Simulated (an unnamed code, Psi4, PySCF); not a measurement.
System: C₂H₄N, net charge 0, doublet state. SMILES: [CH]1CN1
Geometry: optimised at B3LYP-D3(BJ)/def2-TZVP (unnamed code).

Quantity: atomisation energy, in kcal/mol. Conventions: non-relativistic; LANL2DZ all-electron up to Ne; 6-311+G** with 5d; six Cartesian d functions in 6-31G* and its kin unless marked 5d; no dispersion term unless named; open shells spin-unrestricted; atomisation electronic, to ground-state atoms; valence correlation only; spin-orbit terms left out. CBS marks a two-point X^-3 extrapolation of the correlation energy; Hartree-Fock from the larger set. [CCSD(T)-MP2]/basis is that difference in the basis named. First-principles rows: single points at B3LYP-D3(BJ) geometries (unnamed code).

Coupled cluster (unnamed code) is a level with limits of its own, used here on species with T1 under 0.025 (0.045 for open shells) and stable references: RI-MP2/CBS(cc-pVTZ,cc-pVQZ)+[CCSD(T)-MP2]/cc-pVTZ.

Value to compare with, RI-MP2/CBS(cc-pVTZ,cc-pVQZ)+[CCSD(T)-MP2]/cc-pVTZ (unnamed code): 606.2 kcal/mol.

```tsv
level	program	atomisation energy (kcal/mol)	difference
HF/3-21G	unnamed code	365.3	-240.9
HF/LANL2DZ	unnamed code	365.2	-241.0
HF/6-311+G**	unnamed code	413.4	-192.8
PBE/STO-3G	unnamed code	713.3	107.1
PBE/6-31G*	unnamed code	630.9	24.7
PBE/def2-SVP	unnamed code	637.6	31.4
BLYP/6-31G*	unnamed code	608.2	2.0
BP86/6-31G* (5d)	PySCF	635.8	29.6
B3LYP/LANL2DZ	unnamed code	570.7	-35.5
PBE0/6-31G*	unnamed code	613.8	7.6
M06-2X/6-31G* (5d)	PySCF	608.0	1.8
wB97X-D/6-311+G**	Psi4	605.3	-0.9
MP2/6-311+G**	unnamed code	573.4	-32.8
PBE/def2-TZVPD	unnamed code	633.1	26.9
PBE0/def2-TZVPD	unnamed code	617.2	11.0
B2PLYP-D3(BJ)/def2-TZVPD	unnamed code + dftd3	603.9	-2.3
```

7 of the 13 habitual levels lie above RI-MP2/CBS(cc-pVTZ,cc-pVQZ)+[CCSD(T)-MP2]/cc-pVTZ (unnamed code); their mean absolute difference is 72.9 kcal/mol, the median 31.4.

The levels are drawn from those run, B3LYP/6-31G* more often than the rest, none by its result; runs whose electronic state is in doubt are left out.
